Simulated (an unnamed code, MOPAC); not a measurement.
One group Y is varied and pulled off as a radical: adamantane-like cage (HSn)3(YSn)O6. Isolated molecules, 0 K electronic values unless said otherwise. Each species was relaxed from one start; no search for lower structures was made at this level. In the def2 sets, heavy atoms carry core potentials. Strings in code marks are SMILES.

Quantity: electronic energy of homolysis of the metal–ligand bond (relaxed doublet parts, no counterpoise, zero-point or spin–orbit term), in eV. Semi-empirical values (MOPAC) are differences of heats of formation. In def2-SVP and cc-pVDZ the basis set superposition error makes bonds too strong.

Level 1: PBE-D3(BJ)/def2-SVP // B3LYP-D3(BJ)/def2-SVP (unnamed code)
Level 2: AM1 // B3LYP-D3(BJ)/def2-SVP (MOPAC)
Level 3: PM6 // B3LYP-D3(BJ)/def2-SVP (MOPAC)
Level 4: PM7 // B3LYP-D3(BJ)/def2-SVP (MOPAC)

```
species                                                                      level 1  level 2  level 3  level 4
---------------------------------------------------------------------------  -------  -------  -------  -------
tert-butyl: adamantane-like cage (HSn)3(tert-butylSn)O6                            ?        ?     1.74        ?
2,2,2-trifluoroethyl: adamantane-like cage (HSn)3(2,2,2-trifluoroethylSn)O6     2.97     1.73     2.43     1.74
but-3-enyl: adamantane-like cage (HSn)3(but-3-enylSn)O6                         2.91     1.80        ?        ?
methyl: adamantane-like cage (HSn)3(methylSn)O6                                    ?     2.24     2.50     1.74
n-butyl: adamantane-like cage (HSn)3(n-butylSn)O6                                  ?     1.72     2.11     1.20
vinyl: adamantane-like cage (HSn)3(vinylSn)O6                                   3.25     2.67     2.70     2.02
cyclopentyl: adamantane-like cage (HSn)3(cyclopentylSn)O6                       2.66     1.35        ?     0.85
isopropyl: adamantane-like cage (HSn)3(isopropylSn)O6                              ?     1.38     1.88     0.82
trifluoromethyl: adamantane-like cage (HSn)3(trifluoromethylSn)O6               2.57     1.02     2.49     2.06
```

Q: Some entries are withheld; supply them.

A: 
- tert-butyl: adamantane-like cage (HSn)3(tert-butylSn)O6, level 1: 2.60
- tert-butyl: adamantane-like cage (HSn)3(tert-butylSn)O6, level 2: 1.03
- tert-butyl: adamantane-like cage (HSn)3(tert-butylSn)O6, level 4: 0.49
- but-3-enyl: adamantane-like cage (HSn)3(but-3-enylSn)O6, level 3: 2.15
- but-3-enyl: adamantane-like cage (HSn)3(but-3-enylSn)O6, level 4: 1.27
- methyl: adamantane-like cage (HSn)3(methylSn)O6, level 1: 3.09
- n-butyl: adamantane-like cage (HSn)3(n-butylSn)O6, level 1: 2.89
- cyclopentyl: adamantane-like cage (HSn)3(cyclopentylSn)O6, level 3: 1.86
- isopropyl: adamantane-like cage (HSn)3(isopropylSn)O6, level 1: 2.72
